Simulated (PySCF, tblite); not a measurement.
# C₃H₂FN: bond homolysis, part 2 of 3

tblite 0.8.0 and PySCF 2.14.0. Atoms count from 0. The steps go on from the part before.

### Step 13. Infrared spectrum with GFN2-xTB

What the job is given:

```
{"job": {"kind": "ir", "xc": "GFN2-xTB", "basis": "xTB"}, "charge": 0, "multiplicity": 2}
N      2.551588    -0.294227    -0.045327
C      1.463481     0.060857    -0.019617
C      0.100457     0.467190     0.011007
C     -0.875436    -0.390635    -0.028808
H     -0.047910     1.540022     0.069545
H     -1.002183    -1.447224    -0.081029
```

Output:

```text
mode    cm-1     km/mol
  1     193.7      4.44
  2     339.4     12.09
  3     493.6      9.90
  4     627.1      0.02
  5     745.8     66.93
  6     890.0     39.84
  7     957.9      1.89
  8    1161.0      6.17
  9    1671.5     11.49
 10    2367.8    184.15
 11    3000.7      1.69
 12    3195.3      5.40
ZPE 93.570  H(298)-E 107.517  G(298)-E 23.672 kJ/mol  S 281.22 J/(mol K)
```

The strongest bands and the atoms that carry them (share of the mass-weighted mode):

```tsv
cm⁻¹	km/mol	atoms
339	12.1	C1 54 %, N0 19 %, H4 14 %
494	9.9	C1 57 %, H5 20 %
746	66.9	H5 59 %, C3 27 %
890	39.8	H4 51 %, H5 37 %
1161	6.2	H4 81 %, C2 11 %
1672	11.5	C2 52 %, C3 43 %
2368	184.2	C1 59 %, N0 40 %
3195	5.4	H5 91 %
```

### Step 14. Geometry optimisation at PBE0-D3(BJ)/def2-SVP

This step treats C₃H₂N radical, labelled `[CH]=CC#N` (the label fixes atoms and charge, not where charge and spin sit).

The job, as its differences from that of step 13:

```diff
@@ -1,2 +1,2 @@
-{"job": {"kind": "ir", "xc": "GFN2-xTB", "basis": "xTB"}, "charge": 0, "multiplicity": 2}
+{"job": {"xc": "PBE0", "basis": "def2-SVP", "d3": "d3bj", "grid": 1, "kind": "geom"}, "charge": 0, "multiplicity": 2}
 N      2.551588    -0.294227    -0.045327
```

Output:

```text
step   0  E = -169.80933175  max force = 0.036061
step   1  E = -169.81124118  max force = 0.002609
step   2  E = -169.81126830  max force = 0.000425
step   3  E = -169.81126968  max force = 0.000121
optimisation converged
```

Run time: 6.3 s. Hardware: 1 thread of Arm Neoverse V1, shared host.

Along the way:

```tsv
step	energy from step 0 (eV)	largest force component (eV/Å)
0	0.0000	1.8543
1	-0.0520	0.1342
2	-0.0527	0.0219
3	-0.0527	0.0062
```

Close pairs (by a distance rule), those that changed most:

```tsv
bond	before (Å)	after (Å)	change (Å)
C3–H5	1.065	1.090	+0.025
C2–C3	1.300	1.322	+0.022
N0–C1	1.145	1.160	+0.015
C2–H4	1.085	1.098	+0.014
C1–C2	1.423	1.432	+0.010
```

The final coordinates are the input of the step that follows.

```tsv
at the end point	value
point group (found at 0.08 Å tolerance)	Cs
rotational constants (GHz, main isotopes)	49.605, 5.348, 4.828
dipole moment (D)	3.14
⟨S²⟩	0.773
```

### Step 15. Harmonic vibrations (C3H2N radical): PBE0-D3(BJ)/def2-SVP

What the job is given:

```
{"job": {"xc": "PBE0", "basis": "def2-SVP", "d3": "d3bj", "grid": 2, "kind": "hessian"}, "charge": 0, "multiplicity": 2}
N      2.588217    -0.294250    -0.039414
C      1.481164     0.050323    -0.017729
C      0.112701     0.472959     0.009219
C     -0.892641    -0.384671    -0.028480
H     -0.066702     1.555203     0.063908
H     -1.031542    -1.464436    -0.081742
```

Output:

```text
coarse grid: 5560 points
cycle   1  E = -169.7396270092  dE =  4.361e-01  |g| = 2.859e-01  |ddm| = 2.028e+00
cycle   2  E = -169.5749766665  dE =  1.647e-01  |g| = 6.609e-01  |ddm| = 7.403e-01
cycle   3  E = -169.7869445073  dE = -2.120e-01  |g| = 3.714e-02  |ddm| = 4.976e-01
cycle   4  E = -169.7874841324  dE = -5.396e-04  |g| = 3.137e-02  |ddm| = 6.593e-02
cycle   5  E = -169.7880415430  dE = -5.574e-04  |g| = 1.176e-02  |ddm| = 3.764e-02
cycle   6  E = -169.7881759237  dE = -1.344e-04  |g| = 4.458e-03  |ddm| = 1.589e-02
cycle   7  E = -169.7882466906  dE = -7.077e-05  |g| = 2.824e-03  |ddm| = 1.461e-02
cycle   8  E = -169.7882858038  dE = -3.911e-05  |g| = 1.576e-03  |ddm| = 1.321e-02
cycle   9  E = -169.7882993740  dE = -1.357e-05  |g| = 5.018e-04  |ddm| = 1.039e-02
cycle  10  E = -169.7883005600  dE = -1.186e-06  |g| = 2.009e-04  |ddm| = 3.114e-03
final grid: 55360 points
cycle  11  E = -169.8112752886  dE = -8.860e-06  |g| = 2.260e-03  |ddm| = 8.839e-03
cycle  12  E = -169.8112758165  dE = -5.280e-07  |g| = 2.174e-03  |ddm| = 4.377e-03
cycle  13  E = -169.8112780720  dE = -2.255e-06  |g| = 6.441e-04  |ddm| = 2.180e-03
cycle  14  E = -169.8112782801  dE = -2.081e-07  |g| = 1.678e-04  |ddm| = 5.913e-04
cycle  15  E = -169.8112782945  dE = -1.444e-08  |g| = 9.350e-05  |ddm| = 1.788e-04
cycle  16  E = -169.8112783030  dE = -8.435e-09  |g| = 4.436e-05  |ddm| = 1.353e-04
cycle  17  E = -169.8112783065  dE = -3.565e-09  |g| = 1.923e-05  |ddm| = 9.987e-05
cycle  18  E = -169.8112783077  dE = -1.218e-09  |g| = 7.180e-06  |ddm| = 7.010e-05
cycle  19  E = -169.8112783080  dE = -2.150e-10  |g| = 2.614e-06  |ddm| = 3.340e-05
cycle  20  E = -169.8112783080  dE = -3.024e-11  |g| = 1.392e-06  |ddm| = 1.178e-05
converged SCF energy = -169.8112783080

mode    cm-1
  1     221.4
  2     385.7
  3     534.0
  4     739.2
  5     847.4
  6     870.9
  7     999.9
  8    1229.8
  9    1670.7
 10    2386.8
 11    3160.3
 12    3288.2
ZPE 97.700  H(298)-E 111.107  G(298)-E 28.155 kJ/mol  S 278.22 J/(mol K)
```

Run time: 43 s. Hardware: 1 thread of Arm Neoverse V1, shared host; peak memory 1 GiB.

Zero-point energy 97.70 kJ/mol (xTB gave 93.57).

### Step 16. Single point (C3H2N radical): M06-2X/def2-TZVP

Geometry: PBE0-D3(BJ)/def2-SVP.

What the job is given:

```
{"job": {"kind": "sp", "xc": "M06-2X", "basis": "def2-TZVP", "grid": 3}, "charge": 0, "multiplicity": 2}
N      2.588217    -0.294250    -0.039414
C      1.481164     0.050323    -0.017729
C      0.112701     0.472959     0.009219
C     -0.892641    -0.384671    -0.028480
H     -0.066702     1.555203     0.063908
H     -1.031542    -1.464436    -0.081742
```

Output:

```text
coarse grid: 25608 points
cycle   1  E = -170.0717171356  dE =  5.545e-01  |g| = 3.095e-01  |ddm| = 1.472e+00
cycle   2  E = -169.9902403450  dE =  8.148e-02  |g| = 5.679e-01  |ddm| = 6.713e-01
cycle   3  E = -170.1317361922  dE = -1.415e-01  |g| = 3.423e-02  |ddm| = 4.110e-01
cycle   4  E = -170.1328576206  dE = -1.121e-03  |g| = 2.829e-02  |ddm| = 5.974e-02
cycle   5  E = -170.1333935265  dE = -5.359e-04  |g| = 1.124e-02  |ddm| = 2.797e-02
cycle   6  E = -170.1335871853  dE = -1.937e-04  |g| = 3.604e-03  |ddm| = 1.926e-02
cycle   7  E = -170.1336421101  dE = -5.492e-05  |g| = 1.866e-03  |ddm| = 1.116e-02
cycle   8  E = -170.1336581264  dE = -1.602e-05  |g| = 1.067e-03  |ddm| = 5.988e-03
cycle   9  E = -170.1336625864  dE = -4.460e-06  |g| = 4.306e-04  |ddm| = 3.644e-03
final grid: 75872 points
cycle  10  E = -170.1341021689  dE = -4.813e-06  |g| = 6.202e-04  |ddm| = 1.086e-02
cycle  11  E = -170.1341023451  dE = -1.762e-07  |g| = 6.372e-04  |ddm| = 1.146e-03
cycle  12  E = -170.1341025386  dE = -1.935e-07  |g| = 2.530e-04  |ddm| = 5.292e-04
cycle  13  E = -170.1341026112  dE = -7.255e-08  |g| = 1.561e-04  |ddm| = 3.450e-04
cycle  14  E = -170.1341026439  dE = -3.273e-08  |g| = 7.985e-05  |ddm| = 1.835e-04
cycle  15  E = -170.1341026728  dE = -2.885e-08  |g| = 2.767e-05  |ddm| = 3.212e-04
cycle  16  E = -170.1341026751  dE = -2.310e-09  |g| = 9.603e-06  |ddm| = 9.443e-05
converged SCF energy = -170.1341026751
```

Wall time 13 s (1 thread of Arm Neoverse V1, shared host).

### Step 17. Geometry optimisation with GFN2-xTB

This step treats CN radical, labelled `[C]#N` (the label fixes atoms and charge, not where charge and spin sit).

What the job is given:

```
{"job": {"kind": "relax", "xc": "GFN2-xTB", "basis": "xTB"}, "charge": 0, "multiplicity": 2}
N      2.549100    -0.353900    -0.043500
C      1.423200     0.030500    -0.032400
```

Output:

```text
step      E/eV     max force
  0    -133.05426    5.975
  1    -132.01810   23.738
  2    -133.20149    2.455
  3    -133.22310    0.901
  4    -133.22622    0.068
  5    -133.22623    0.002
```

The steps of the relaxation: (the energy doesn't fall at every step)

```tsv
step	energy from step 0 (eV)	largest force (eV/Å)
0	0.0000	5.9746
1	1.0362	23.7383
2	-0.1472	2.4547
3	-0.1688	0.9013
4	-0.1720	0.0677
5	-0.1720	0.0022
```

The bond:

```tsv
bond	before (Å)	after (Å)	change (Å)
N0–C1	1.190	1.136	-0.054
```

The final coordinates are the input of the step that follows.

### Step 18. Vibrational analysis with GFN2-xTB

What the job is given:

```
{"job": {"kind": "ir", "xc": "GFN2-xTB", "basis": "xTB"}, "charge": 0, "multiplicity": 2}
N      2.523555    -0.345194    -0.043207
C      1.448785     0.021790    -0.032679
```

Output:

```text
mode    cm-1     km/mol
  1    2371.5      1.14
ZPE 14.184  H(298)-E 22.861  G(298)-E -37.384 kJ/mol  S 202.06 J/(mol K)
```

Which atoms move in the most intense modes:

```tsv
cm⁻¹	km/mol	atoms
2372	1.1	C1 54 %, N0 46 %
```

### Step 19. Optimising the geometry at PBE0-D3(BJ)/def2-SVP

This step treats CN radical, labelled `[C]#N` (the label fixes atoms and charge, not where charge and spin sit).

What the job is given:

```
{"job": {"xc": "PBE0", "basis": "def2-SVP", "d3": "d3bj", "grid": 1, "kind": "geom"}, "charge": 0, "multiplicity": 2}
N      2.523555    -0.345194    -0.043207
C      1.448785     0.021790    -0.032679
```

Output:

```text
step   0  E = -92.52390832  max force = 0.074715
step   1  E = -92.52616647  max force = 0.002017
step   2  E = -92.52616838  max force = 0.000182
optimisation converged
```

Run time: 0.75 s. Hardware: 1 thread of Arm Neoverse V1, shared host.

Step by step:

```tsv
step	energy from step 0 (eV)	largest force component (eV/Å)
0	0.0000	3.8420
1	-0.0614	0.1037
2	-0.0615	0.0094
```

The bond:

```tsv
bond	before (Å)	after (Å)	change (Å)
N0–C1	1.136	1.167	+0.031
```

The final coordinates are the input of the step that follows.

```tsv
at the end point	value
point group (found at 0.08 Å tolerance)	Cinfv
rotational constants (GHz, main isotopes)	57.426, 57.426
dipole moment (D)	1.45
⟨S²⟩	0.765
```

### Step 20. Harmonic vibrations (CN radical): PBE0-D3(BJ)/def2-SVP

What the job is given:

```
{"job": {"xc": "PBE0", "basis": "def2-SVP", "d3": "d3bj", "grid": 2, "kind": "hessian"}, "charge": 0, "multiplicity": 2}
N      2.538078    -0.350804    -0.042490
C      1.434132     0.027396    -0.032205
```

Output:

```text
coarse grid: 2152 points
cycle   1  E = -92.4785840996  dE =  1.451e-01  |g| = 2.590e-01  |ddm| = 1.250e+00
cycle   2  E = -92.1663329529  dE =  3.123e-01  |g| = 8.578e-01  |ddm| = 7.360e-01
cycle   3  E = -92.5141653317  dE = -3.478e-01  |g| = 1.966e-02  |ddm| = 5.563e-01
cycle   4  E = -92.5147978420  dE = -6.325e-04  |g| = 1.166e-02  |ddm| = 5.031e-02
cycle   5  E = -92.5150595002  dE = -2.617e-04  |g| = 8.020e-03  |ddm| = 2.731e-02
cycle   6  E = -92.5152288101  dE = -1.693e-04  |g| = 3.900e-03  |ddm| = 2.566e-02
cycle   7  E = -92.5153057101  dE = -7.690e-05  |g| = 1.564e-03  |ddm| = 2.813e-02
cycle   8  E = -92.5153100043  dE = -4.294e-06  |g| = 5.417e-04  |ddm| = 3.765e-03
final grid: 22200 points
cycle   9  E = -92.5261648745  dE =  7.968e-07  |g| = 3.137e-03  |ddm| = 4.268e-03
cycle  10  E = -92.5261349753  dE =  2.990e-05  |g| = 8.709e-03  |ddm| = 7.258e-03
cycle  11  E = -92.5261691739  dE = -3.420e-05  |g| = 4.383e-04  |ddm| = 5.677e-03
cycle  12  E = -92.5261692855  dE = -1.116e-07  |g| = 7.757e-05  |ddm| = 4.159e-04
cycle  13  E = -92.5261693021  dE = -1.664e-08  |g| = 2.832e-05  |ddm| = 2.307e-04
cycle  14  E = -92.5261693056  dE = -3.488e-09  |g| = 1.432e-05  |ddm| = 1.138e-04
cycle  15  E = -92.5261693067  dE = -1.096e-09  |g| = 7.539e-06  |ddm| = 7.533e-05
cycle  16  E = -92.5261693070  dE = -2.917e-10  |g| = 8.698e-07  |ddm| = 5.984e-05
cycle  17  E = -92.5261693070  dE = -3.524e-12  |g| = 4.737e-07  |ddm| = 4.658e-06
converged SCF energy = -92.5261693070

mode    cm-1
  1    2216.9
ZPE 13.260  H(298)-E 21.937  G(298)-E -38.443 kJ/mol  S 202.51 J/(mol K)
```

Wall time 2.3 s (1 thread of Arm Neoverse V1, shared host).

Zero-point energy 13.26 kJ/mol (xTB gave 14.18).

### Step 21. Optimising the geometry with GFN2-xTB

This step treats C₂H₂F radical, labelled `[CH]=CF` (the label fixes atoms and charge, not where charge and spin sit).

What the job is given:

```
{"job": {"kind": "relax", "xc": "GFN2-xTB", "basis": "xTB"}, "charge": 0, "multiplicity": 2}
C      0.109100     0.485600     0.012000
C     -0.950800    -0.348300    -0.042500
F     -2.163600     0.066600    -0.003400
H     -0.087100     1.584600     0.042400
H     -0.854500    -1.450600    -0.053000
```

Output:

```text
step      E/eV     max force
  0    -268.65722    4.954
  1    -268.89069    2.344
  2    -268.92457    1.309
  3    -268.94554    0.522
  4    -268.95710    0.433
  5    -268.97276    0.595
  6    -268.98850    0.651
  7    -269.00328    0.467
  8    -269.01444    0.373
  9    -269.02552    0.432
 10    -269.03373    0.317
 11    -269.03758    0.166
 12    -269.03842    0.052
 13    -269.03856    0.039
 14    -269.03867    0.039
 15    -269.03873    0.027
 16    -269.03875    0.009
```

The steps of the relaxation:

```tsv
step	energy from step 0 (eV)	largest force (eV/Å)
0	0.0000	4.9540
1	-0.2335	2.3443
2	-0.2674	1.3089
3	-0.2883	0.5217
4	-0.2999	0.4333
5	-0.3155	0.5951
6	-0.3313	0.6506
7	-0.3461	0.4669
8	-0.3572	0.3729
9	-0.3683	0.4318
10	-0.3765	0.3174
11	-0.3804	0.1659
12	-0.3812	0.0516
13	-0.3813	0.0387
14	-0.3815	0.0393
15	-0.3815	0.0270
16	-0.3815	0.0093
```

Close pairs (by a distance rule), those that changed most:

```tsv
bond	before (Å)	after (Å)	change (Å)
C1–F2	1.282	1.371	+0.089
C0–C1	1.350	1.285	-0.064
C0–H3	1.117	1.060	-0.057
C1–H4	1.107	1.083	-0.023
```

The final coordinates are the input of the step that follows.

### Step 22. Harmonic vibrations with GFN2-xTB

What the job is given:

```
{"job": {"kind": "ir", "xc": "GFN2-xTB", "basis": "xTB"}, "charge": 0, "multiplicity": 2}
C     -0.039596     0.556603     0.006962
C     -0.962500    -0.337628    -0.022514
F     -2.306985    -0.068201    -0.012010
H      0.167009     1.595735     0.042799
H     -0.804757    -1.408633    -0.059665
```

Output:

```text
mode    cm-1     km/mol
  1     380.4     14.97
  2     582.2     19.03
  3     678.3     21.96
  4     884.2     29.57
  5     910.1    136.92
  6    1205.2      5.02
  7    1701.4     36.11
  8    3022.9      4.84
  9    3254.5      1.50
ZPE 75.479  H(298)-E 87.360  G(298)-E 9.844 kJ/mol  S 259.99 J/(mol K)
```

Which atoms move in the most intense modes:

```tsv
cm⁻¹	km/mol	atoms
380	15.0	H3 48 %, F2 22 %, C1 20 %
582	19.0	H3 40 %, C1 28 %, C0 21 %, H4 10 %
678	22.0	H3 43 %, C0 38 %, C1 10 %
884	29.6	H4 54 %, H3 33 %, C1 11 %
910	136.9	C1 53 %, F2 41 %
1205	5.0	H4 93 %
1701	36.1	C1 50 %, C0 43 %
3023	4.8	H4 93 %
```

### Step 23. Optimising the geometry at PBE0-D3(BJ)/def2-SVP

This step treats C₂H₂F radical, labelled `[CH]=CF` (the label fixes atoms and charge, not where charge and spin sit).

What the job is given:

```
{"job": {"xc": "PBE0", "basis": "def2-SVP", "d3": "d3bj", "grid": 1, "kind": "geom"}, "charge": 0, "multiplicity": 2}
C     -0.039596     0.556603     0.006962
C     -0.962500    -0.337628    -0.022514
F     -2.306985    -0.068201    -0.012010
H      0.167009     1.595735     0.042799
H     -0.804757    -1.408633    -0.059665
```

Output:

```text
step   0  E = -176.80636537  max force = 0.043702
step   1  E = -176.79947262  max force = 0.035642
step   2  E = -176.80382316  max force = 0.029245
step   3  E = -176.80704472  max force = 0.020512
step   4  E = -176.80820622  max force = 0.006403
step   5  E = -176.80842595  max force = 0.002562
step   6  E = -176.80845479  max force = 0.000806
step   7  E = -176.80845637  max force = 0.000120
optimisation converged
```

Run time: 7.7 s. Hardware: 1 thread of Arm Neoverse V1, shared host.

Relaxation path: (the energy doesn't fall at every step)

```tsv
step	energy from step 0 (eV)	largest force component (eV/Å)
0	0.0000	2.2472
1	0.1876	1.8328
2	0.0692	1.5038
3	-0.0185	1.0548
4	-0.0501	0.3293
5	-0.0561	0.1317
6	-0.0569	0.0414
7	-0.0569	0.0062
```

Distances of close pairs at the start and the end, largest changes first:

```tsv
bond	before (Å)	after (Å)	change (Å)
C1–F2	1.371	1.339	-0.033
C0–C1	1.285	1.312	+0.027
C0–H3	1.060	1.086	+0.026
C1–H4	1.083	1.096	+0.013
```

The end geometry stands in the next job.

```tsv
at the end point	value
point group (found at 0.08 Å tolerance)	Cs
rotational constants (GHz, main isotopes)	71.027, 11.458, 9.866
dipole moment (D)	0.80
⟨S²⟩	0.765
```

### Step 24. Harmonic vibrations (C2H2F radical): PBE0-D3(BJ)/def2-SVP

What the job is given:

```
{"job": {"xc": "PBE0", "basis": "def2-SVP", "d3": "d3bj", "grid": 2, "kind": "hessian"}, "charge": 0, "multiplicity": 2}
C     -0.049963     0.487248    -0.316226
C     -1.025411    -0.325472     0.015146
F     -2.092280     0.043246     0.734610
H      0.283215     1.515950    -0.214662
H     -1.058098    -1.384285    -0.266482
```

Output:

```text
coarse grid: 4504 points
cycle   1  E = -176.7512787164  dE =  2.546e-01  |g| = 2.869e-01  |ddm| = 1.631e+00
cycle   2  E = -176.7352110755  dE =  1.607e-02  |g| = 3.833e-01  |ddm| = 5.071e-01
cycle   3  E = -176.7824064362  dE = -4.720e-02  |g| = 3.856e-02  |ddm| = 3.045e-01
cycle   4  E = -176.7830588940  dE = -6.525e-04  |g| = 1.646e-02  |ddm| = 4.754e-02
cycle   5  E = -176.7832351768  dE = -1.763e-04  |g| = 1.029e-02  |ddm| = 2.461e-02
cycle   6  E = -176.7833274923  dE = -9.232e-05  |g| = 3.599e-03  |ddm| = 1.337e-02
cycle   7  E = -176.7833650644  dE = -3.757e-05  |g| = 2.024e-03  |ddm| = 1.002e-02
cycle   8  E = -176.7833886030  dE = -2.354e-05  |g| = 5.643e-04  |ddm| = 1.287e-02
cycle   9  E = -176.7833905007  dE = -1.898e-06  |g| = 1.169e-04  |ddm| = 4.277e-03
final grid: 44768 points
cycle  10  E = -176.8084760993  dE = -9.099e-06  |g| = 3.066e-03  |ddm| = 7.111e-03
cycle  11  E = -176.8084736524  dE =  2.447e-06  |g| = 4.198e-03  |ddm| = 5.373e-03
cycle  12  E = -176.8084802517  dE = -6.599e-06  |g| = 3.859e-04  |ddm| = 3.071e-03
cycle  13  E = -176.8084803160  dE = -6.435e-08  |g| = 6.289e-05  |ddm| = 3.928e-04
cycle  14  E = -176.8084803174  dE = -1.395e-09  |g| = 5.079e-05  |ddm| = 9.982e-05
cycle  15  E = -176.8084803191  dE = -1.679e-09  |g| = 1.237e-05  |ddm| = 5.607e-05
cycle  16  E = -176.8084803195  dE = -3.873e-10  |g| = 4.928e-06  |ddm| = 3.623e-05
cycle  17  E = -176.8084803196  dE = -1.386e-10  |g| = 1.938e-06  |ddm| = 2.757e-05
cycle  18  E = -176.8084803196  dE = -2.416e-11  |g| = 4.836e-07  |ddm| = 1.474e-05
converged SCF energy = -176.8084803196

mode    cm-1
  1     433.5
  2     679.4
  3     794.1
  4     891.5
  5    1122.1
  6    1299.5
  7    1710.5
  8    3200.2
  9    3334.5
ZPE 80.540  H(298)-E 91.956  G(298)-E 15.126 kJ/mol  S 257.69 J/(mol K)
```

Wall time 19 s (1 thread of Arm Neoverse V1, shared host); peak memory 0.76 GiB.

Zero-point energy 80.54 kJ/mol (xTB gave 75.48).

### Step 25. Single point (CN radical): M06-2X/def2-TZVP

Geometry: PBE0-D3(BJ)/def2-SVP.

What the job is given:

```
{"job": {"kind": "sp", "xc": "M06-2X", "basis": "def2-TZVP", "grid": 3}, "charge": 0, "multiplicity": 2}
N      2.538078    -0.350804    -0.042490
C      1.434132     0.027396    -0.032205
```

Output:

```text
coarse grid: 10304 points
cycle   1  E = -92.6741472091  dE =  1.324e-01  |g| = 2.428e-01  |ddm| = 9.126e-01
cycle   2  E = -92.5752573383  dE =  9.889e-02  |g| = 5.511e-01  |ddm| = 4.047e-01
cycle   3  E = -92.7067438892  dE = -1.315e-01  |g| = 3.531e-02  |ddm| = 2.496e-01
cycle   4  E = -92.7080039495  dE = -1.260e-03  |g| = 1.738e-02  |ddm| = 4.008e-02
cycle   5  E = -92.7089544216  dE = -9.505e-04  |g| = 1.608e-02  |ddm| = 3.947e-02
cycle   6  E = -92.7098961584  dE = -9.417e-04  |g| = 1.121e-02  |ddm| = 4.419e-02
cycle   7  E = -92.7108228804  dE = -9.267e-04  |g| = 9.728e-03  |ddm| = 9.803e-02
cycle   8  E = -92.7108419147  dE = -1.903e-05  |g| = 2.403e-03  |ddm| = 1.986e-02
cycle   9  E = -92.7108608361  dE = -1.892e-05  |g| = 4.042e-03  |ddm| = 2.229e-02
cycle  10  E = -92.7108777373  dE = -1.690e-05  |g| = 5.776e-04  |ddm| = 7.471e-03
cycle  11  E = -92.7108785670  dE = -8.297e-07  |g| = 5.463e-04  |ddm| = 2.280e-03
final grid: 28024 points
cycle  12  E = -92.7112027302  dE = -3.574e-06  |g| = 4.947e-04  |ddm| = 7.964e-03
cycle  13  E = -92.7112028622  dE = -1.320e-07  |g| = 2.404e-04  |ddm| = 6.616e-04
cycle  14  E = -92.7112028532  dE =  9.011e-09  |g| = 3.669e-04  |ddm| = 2.945e-04
cycle  15  E = -92.7112029169  dE = -6.372e-08  |g| = 4.670e-05  |ddm| = 1.950e-04
cycle  16  E = -92.7112029248  dE = -7.870e-09  |g| = 2.412e-05  |ddm| = 1.207e-04
converged SCF energy = -92.7112029248
```

It took 1.6 s on 1 thread of Arm Neoverse V1, shared host.

### Step 26. Single point (C₂H₂F radical): M06-2X/def2-TZVP

Geometry: PBE0-D3(BJ)/def2-SVP.

What the job is given:

```
{"job": {"kind": "sp", "xc": "M06-2X", "basis": "def2-TZVP", "grid": 3}, "charge": 0, "multiplicity": 2}
C     -0.049963     0.487248    -0.316226
C     -1.025411    -0.325472     0.015146
F     -2.092280     0.043246     0.734610
H      0.283215     1.515950    -0.214662
H     -1.058098    -1.384285    -0.266482
```

Output:

```text
coarse grid: 20608 points
cycle   1  E = -177.0997539064  dE =  3.239e-01  |g| = 2.832e-01  |ddm| = 1.208e+00
cycle   2  E = -177.1053861837  dE = -5.632e-03  |g| = 3.115e-01  |ddm| = 3.437e-01
cycle   3  E = -177.1334961262  dE = -2.811e-02  |g| = 3.468e-02  |ddm| = 1.565e-01
cycle   4  E = -177.1343377673  dE = -8.416e-04  |g| = 1.233e-02  |ddm| = 3.945e-02
cycle   5  E = -177.1345560699  dE = -2.183e-04  |g| = 8.681e-03  |ddm| = 2.167e-02
cycle   6  E = -177.1346317501  dE = -7.568e-05  |g| = 3.601e-03  |ddm| = 9.897e-03
cycle   7  E = -177.1346714024  dE = -3.965e-05  |g| = 1.393e-03  |ddm| = 9.075e-03
cycle   8  E = -177.1346807643  dE = -9.362e-06  |g| = 5.204e-04  |ddm| = 5.214e-03
final grid: 62120 points
cycle   9  E = -177.1350085521  dE = -4.539e-06  |g| = 6.348e-04  |ddm| = 6.036e-03
cycle  10  E = -177.1350088261  dE = -2.740e-07  |g| = 4.920e-04  |ddm| = 7.964e-04
cycle  11  E = -177.1350089410  dE = -1.149e-07  |g| = 2.073e-04  |ddm| = 3.763e-04
cycle  12  E = -177.1350090164  dE = -7.536e-08  |g| = 8.749e-05  |ddm| = 3.336e-04
cycle  13  E = -177.1350090421  dE = -2.572e-08  |g| = 4.830e-05  |ddm| = 2.277e-04
cycle  14  E = -177.1350090497  dE = -7.589e-09  |g| = 1.951e-05  |ddm| = 1.553e-04
converged SCF energy = -177.1350090497
```

Wall time 6.4 s (1 thread of Arm Neoverse V1, shared host).

(Part 2 of 3 ends here.)
